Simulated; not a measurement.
# doublet CH3NS+ at 6 levels

Aim: a comparison of 6 runs (UHF/STO-3G, UHF/3-21G, UPBE0/aug-cc-pVDZ, RPA@PBE/aug-cc-pVDZ, RPA@PBE0/aug-cc-pVDZ, UCCSD/aug-cc-pVDZ) of doublet CH3NS+. 

Program for the calculation: unnamed code.

68 further runs of the same task are left out: 68 set aside as unsound or not needed.

**1. The system as given**

CH3NS+: 6 atoms, total charge +1, spin state doublet. As SMILES of the parent species, `NC=S`. Geometry: relaxed at PBE0-D4/def2-TZVP. That shape belongs to the parent species and isn't relaxed for this state.

Bond lengths: N1–C2 1.334 Å, C2–S3 1.630 Å, N1–H4 1.007 Å, N1–H5 1.005 Å, C2–H6 1.092 Å. Angles: N1–C2–S3 126.0°, N1–C2–H6 112.7°, S3–C2–H6 121.3°, C2–N1–H4 119.2°, C2–N1–H5 121.6°, H4–N1–H5 119.2°.

**2. A single-point energy at UHF/STO-3G (run 1)**

Contents of input.yaml:

```yaml
crystal:
  periodic: [false, false, false]
  atoms:
    - {symbol: N, position_ang: [-0.636300, -0.048520, -0.353380]}
    - {symbol: C, position_ang: [0.513110, 0.141070, 0.297200]}
    - {symbol: S, position_ang: [1.569440, -1.020450, 0.735440]}
    - {symbol: H, position_ang: [-0.905950, -0.983900, -0.612500]}
    - {symbol: H, position_ang: [-1.239950, 0.718840, -0.591650]}
    - {symbol: H, position_ang: [0.699650, 1.192950, 0.524900]}
basis:
  gaussian:
    orbitals: STO-3G
total_charge: 1
magnetization:
  spin_polarized: true
  initial_magnetization: 1
hamiltonian:
  xc: hf
accuracy: high
output: {orbitals: {seedname: orbitals}}
```

Run with:

```bash
$ dft run input.yaml --threads 1 --pin off --max-ram 3480MiB --events-out events.jsonl --progress --plain --runs-dir runs
```

Log:

```text
Warning: RAYON_NUM_THREADS=1 ignored (pool sized by the plan → 1); use --threads N
Functional definition: HF
  name "HF"
  exchange = exact_x
  correlation = 0
400 factors; integrals over basis functions are off by at most 1.3e-8 eV
mean field evaluation 1: about -13219.5785 eV, gradient 1.2e1 eV
mean field evaluation 2: about -13219.6630 eV, gradient 1.2e1 eV
mean field evaluation 4: about -13220.6341 eV, gradient 1.3e0 eV
mean field evaluation 8: about -13220.6672 eV, gradient 3.1e-2 eV
mean field evaluation 16: about -13219.2424 eV, gradient 5.5e0 eV
mean field evaluation 32: about -13219.2705 eV, gradient 5.3e0 eV
mean field evaluation 64: about -13219.5787 eV, gradient 1.2e1 eV
mean field -13220.66718103 eV, -485.8505576128 hartree, gradient 1.2e-8 eV, S^2 0.770617; 2 other end points of the search recorded, 0 dependent functions left out
reference -13220.66718103 eV, -485.8505576128 hartree; 16, 15 occupied and 6, 7 virtual orbitals, 400 factors
Total energy: -13220.66718103 eV, -485.8505576128 hartree
```

It took 0.22 s on 1 thread of Arm Neoverse V2, shared host.

**3. The energy at UHF/3-21G (run 2)**

Contents of molecule.yaml:

```yaml
crystal:
  periodic: [false, false, false]
  atoms:
    - {symbol: N, position_ang: [-0.636300, -0.048520, -0.353380]}
    - {symbol: C, position_ang: [0.513110, 0.141070, 0.297200]}
    - {symbol: S, position_ang: [1.569440, -1.020450, 0.735440]}
    - {symbol: H, position_ang: [-0.905950, -0.983900, -0.612500]}
    - {symbol: H, position_ang: [-1.239950, 0.718840, -0.591650]}
    - {symbol: H, position_ang: [0.699650, 1.192950, 0.524900]}
basis:
  gaussian:
    orbitals: 3-21G.json
total_charge: 1
magnetization:
  spin_polarized: true
  initial_magnetization: 1
hamiltonian:
  xc: hf
accuracy: high
output: {orbitals: {seedname: orbitals}}
```

The basis set 3-21G is read from a file made from the Basis Set Exchange's data (not shown).

Run with:

```bash
$ dft run molecule.yaml --threads 1 --pin off --max-ram 3480MiB --events-out events.jsonl --progress --plain --runs-dir runs
```

Log:

```text
Warning: RAYON_NUM_THREADS=1 ignored (pool sized by the plan → 1); use --threads N
[... 4 set-up lines as earlier in the session ...]
847 factors; integrals over basis functions are off by at most 3.6e-9 eV
mean field evaluation 1: about -13298.9782 eV, gradient 2.2e1 eV
mean field evaluation 2: about -13299.2296 eV, gradient 2.2e1 eV
mean field evaluation 4: about -13301.3340 eV, gradient 2.0e0 eV
mean field evaluation 8: about -13301.3998 eV, gradient 3.1e-1 eV
mean field evaluation 16: about -13301.4037 eV, gradient 1.8e-5 eV
mean field evaluation 32: about -13301.3033 eV, gradient 4.5e-1 eV
mean field evaluation 64: about -13300.8213 eV, gradient 1.2e0 eV
mean field evaluation 96: about -13301.0396 eV, gradient 8.6e-3 eV
mean field -13301.40370229 eV, -488.8175700438 hartree, gradient 3.9e-8 eV, S^2 0.761573; 2 other end points of the search recorded, 0 dependent functions left out
reference -13301.40370229 eV, -488.8175700438 hartree; 16, 15 occupied and 21, 22 virtual orbitals, 847 factors
Total energy: -13301.40370229 eV, -488.8175700438 hartree
```

Wall time 0.7 s (1 thread of Arm Neoverse V2, shared host); peak memory 0.094 GiB.

**4. The energy at UPBE0/aug-cc-pVDZ (run 3)**

Contents of job.yaml:

```yaml
crystal:
  periodic: [false, false, false]
  atoms:
    - symbol: N
      position_ang: [-0.636300, -0.048520, -0.353380]
    - symbol: C
      position_ang: [0.513110, 0.141070, 0.297200]
    - symbol: S
      position_ang: [1.569440, -1.020450, 0.735440]
    - symbol: H
      position_ang: [-0.905950, -0.983900, -0.612500]
    - symbol: H
      position_ang: [-1.239950, 0.718840, -0.591650]
    - symbol: H
      position_ang: [0.699650, 1.192950, 0.524900]
basis:
  gaussian: {orbitals: aug-cc-pVDZ}
accuracy: high
output: {orbitals: {seedname: orbitals}}
hamiltonian: {xc: {name: PBE0}}
magnetization: {spin_polarized: true, initial_magnetization: 1}
total_charge: 1
```

Run with:

```bash
$ dft run job.yaml --threads 1 --pin off --max-ram 3480MiB --events-out events.jsonl --progress --plain --runs-dir runs
```

Log:

```text
Warning: RAYON_NUM_THREADS=1 ignored (pool sized by the plan → 1); use --threads N
Functional definition: PBE0
  name "PBE0"
  parameter a = 0.25
  parameter kappa = 0.804
  parameter beta = 0.06672455060314922
  exchange = (1 - a)*pbe_x(kappa = kappa, mu = beta*pi^2/3) + a*exact_x
  correlation = pbe_c(beta = beta)
1971 factors; integrals over basis functions are off by at most 3.6e-9 eV
mean field evaluation 1: about -13374.9336 eV, gradient 6.7e1 eV
mean field evaluation 2: about -13316.3718 eV, gradient 1.1e2 eV
mean field evaluation 4: about -13395.2735 eV, gradient 1.4e1 eV
mean field evaluation 8: about -13396.2616 eV, gradient 7.9e-1 eV
mean field evaluation 16: about -13396.2659 eV, gradient 9.6e-4 eV
mean field evaluation 32: about -13396.2659 eV, gradient 2.9e-7 eV
mean field -13396.26594850 eV, -492.3036932922 hartree, gradient 4.8e-8 eV, S^2 0.756552; 2 other end points of the search recorded, 0 dependent functions left out
reference -13396.26595424 eV, -492.3036935032 hartree; 16, 15 occupied and 84, 85 virtual orbitals, 1971 factors
Total energy: -13396.26595424 eV, -492.3036935032 hartree
```

It took 14 s on 1 thread of Arm Neoverse V2, shared host; peak memory 0.39 GiB.

Runs 4 to 5 aren't shown in full; the table further down has their settings and results.

**5. A single-point energy at UCCSD/aug-cc-pVDZ (run 6)**

Contents of molecule.yaml:

```yaml
basis:
  gaussian: {orbitals: aug-cc-pVDZ}
crystal:
  periodic: [false, false, false]
  atoms:
    - symbol: N
      position_ang: [-0.636300, -0.048520, -0.353380]
    - symbol: C
      position_ang: [0.513110, 0.141070, 0.297200]
    - symbol: S
      position_ang: [1.569440, -1.020450, 0.735440]
    - symbol: H
      position_ang: [-0.905950, -0.983900, -0.612500]
    - symbol: H
      position_ang: [-1.239950, 0.718840, -0.591650]
    - symbol: H
      position_ang: [0.699650, 1.192950, 0.524900]
total_charge: 1
magnetization: {spin_polarized: true, initial_magnetization: 1}
correlation: {method: ccsd, frozen_orbitals: {C: 1, H: 0, "N": 1, S: 5}}
accuracy: high
scf: {omitted_lower_state_checks: [cluster_reference, increment]}
```

Run with:

```bash
$ dft run molecule.yaml --threads 1 --pin off --max-ram 3480MiB --events-out events.jsonl --progress --plain --runs-dir runs
```

Log, cut to the lines that bear on the results:

```text
Warning: RAYON_NUM_THREADS=1 ignored (pool sized by the plan → 1); use --threads N
[... 2 set-up lines as earlier in the session ...]
[...]
1971 factors; integrals over basis functions are off by at most 3.6e-9 eV
[...]
mean field -13369.84373186 eV, -491.3326947401 hartree, gradient 3.5e-8 eV, S^2 0.766547; 4 other end points of the search recorded, 0 dependent functions left out
7 core orbitals not correlated: weight in the atoms' cores, before any rotation towards them, 1.000 or more for the frozen orbitals, at most 0.000 for the correlated occupied ones
reference -13369.84373186 eV, -491.3326947401 hartree; 9, 8 occupied and 84, 85 virtual orbitals, 1971 factors
second order -11.25006948 eV of doubles, -0.00000000 eV of singles
cycle   1  -11.72868152 eV  change   -4.8e-1 eV  update   9.2e-2
[...]
cycle  28  -12.17210970 eV  change  -2.9e-10 eV  update   1.1e-9
Total energy: -13382.01584156 eV, -491.7800115211 hartree
Checks for a lower state left out: cluster_reference, increment
```

Wall time 46 s (1 thread of Arm Neoverse V2, shared host); peak memory 1.4 GiB.

**6. The series**

```tsv
run	level	frozen core orbitals	energy (Eh)	⟨S²⟩	wall time
1	UHF/STO-3G	–	-485.850558	0.771	0.22 s
2	UHF/3-21G	–	-488.817570	0.762	0.7 s
3	UPBE0/aug-cc-pVDZ	–	-492.303694	0.757	14 s
4	RPA@PBE/aug-cc-pVDZ	7	-491.988606	0.755	16 s
5	RPA@PBE0/aug-cc-pVDZ	7	-491.932984	0.757	24 s
6	UCCSD/aug-cc-pVDZ	7	-491.780012	0.767	46 s
```

**7. Summary of results**

```
                                          quantity          value
                               run 6: total energy  -491.78001 Eh
run 6: correlation energy (7 core orbitals frozen)     -447.3 mEh
          run 6: ⟨S²⟩ of the reference determinant          0.767
                              run 6: T1 diagnostic          0.019
```

**Reading.** In run 1 the basis is minimal, so the values are rough. All runs together took 1.7 min, the longest 46 s.
